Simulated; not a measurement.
System: rock-salt SrS. Method: PBEsol (PAW).

Run with plane-wave cutoff 500 eV, 6×6×1 k mesh (along the axes of the cell as run), gaussian smearing 0.02 eV, scalar-relativistic PAW data made under PBE.

**Question.** Give the computed surface energy of the (110) face and ionisation potential of the slab.

**Answer.** 
* **surface energy of the (110) face**: 0.90 J/m²
* **ionisation potential of the slab**: 4.15 eV

The slab of 16 atoms is relaxed and unreconstructed.

Static lattice: no zero-point or thermal effects.
